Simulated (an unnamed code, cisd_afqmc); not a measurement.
System: CH2O, charge 0, singlet. CH2O (formaldehyde, SMILES C=O).
wB97X-D3(BJ)/def2-SVP geometry:
```
C
O 1 1.1994
H 1 1.1191 2 122.38
H 1 1.1191 3 115.24 2 -180.00
```

Total energies in cc-pVTZ, 12 correlated electrons, 2 frozen orbitals. Open shells are spin-unrestricted; no spin-orbit coupling. Cores are frozen in correlated methods. No relativity. AFQMC is phaseless with a CISD trial state; ± is one standard error, without the phaseless bias. Outlying blocks are dropped, and bars are widened where a walk drifts. Over all cases where full CI ran beside it in this data, AFQMC minus full CI had a median of +0.1 mEh and passed +0.4 mEh in a tenth of the cases.

| method | program | energy (Eh) | minus AFQMC/CISD (mEh) |
|---|---|---|---|
| HF | unnamed code | -113.91139 | 422.9 ± 0.3 |
| MP2 | unnamed code | -114.30669 | 27.6 ± 0.3 |
| CCSD | unnamed code | -114.31693 | 17.4 ± 0.3 |
| CCSD(T) | unnamed code | -114.33349 | 0.8 ± 0.3 |
| AFQMC/CISD | cisd_afqmc | -114.3343 ± 0.0003 | 0.0 |

The unnamed code is a program for electronic structure.
